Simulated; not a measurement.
Errors in the atomisation enthalpy at 298 K

8 molecules with nitrogen; the atomisation enthalpy at 298 K in kJ/mol, computed less measured. Shapes, held fixed at every level: PBE0-D4/def2-TZVP. Flexible molecules stand in one conformer, not always the lowest. Thermal terms are harmonic and unscaled (PBE0-D4/def2-TZVP); the spin-orbit lowering of the free atoms is taken from their spectra. Programs: an electronic-structure code. Measured values: Active Thermochemical Tables, CRC Handbook of Chemistry and Physics.

Levels: A = B3LYP-D4/def2-TZVPP; B = BHLYP-D4/def2-TZVPP; C = MP2/def2-SVP.

```
                  molecule  from tabulated heats    A     B     C
             N2 (nitrogen)                   945   +5   -87   -42
       CHNS (SMILES N=C=S)                  1557  +19   -96   -73
    C2H5NS (thioacetamide)                  3262  +12  -112  -172
    C3H5N (isocyanoethane)                  3571   +4  -122  -128
  C2H8N2 (ethylenediamine)                  4141  +18  -120  -245
C3H7NO (dimethylformamide)                  4591  +20  -156  -165
    C3H9N (isopropylamine)                  4669  +10  -109  -215
  C4H11N (tert-butylamine)                  5859   +4  -141  -249
```

(1) Which level does best on this set, which worst, and which err to one side?

## Answers

(1) 
```csv
level,kind,mean error,mean absolute error,worst case
B3LYP-D4/def2-TZVPP,global hybrid,+11.5,11.5,C3H7NO
BHLYP-D4/def2-TZVPP,global hybrid,-117.9,117.9,C3H7NO
MP2/def2-SVP,perturbation theory,-161.1,161.1,C4H11N
```

On this set B3LYP-D4/def2-TZVPP has the smallest mean absolute error and MP2/def2-SVP the largest. B3LYP-D4/def2-TZVPP is too high in 8 of 8; BHLYP-D4/def2-TZVPP is too low in 8 of 8; MP2/def2-SVP is too low in 8 of 8. For MP2/def2-SVP the error grows with the size of the molecule. Correlated wave functions converge slowly with the basis. The set is small.

Run times: 32 timed runs behind this (inputs of 2 to 16 atoms) took 0.25 s to 5.1 min of wall time each (median 3.1 s), on 2 to 4 threads of various AMD EPYC and Arm Neoverse processors (where recorded). Among them: BHLYP-D4/def2-TZVPP single point (8 runs), 0.4 to 6 s each; B3LYP-D4/def2-TZVPP single point (8 runs), 0.45 to 11 s each; PBE0-D4/def2-TZVP vibrational analysis (8 runs), 2.1 s to 5.1 min each. The times give a sense of scale, and aren't a controlled comparison. Some hosts were shared, and the program was a development build.
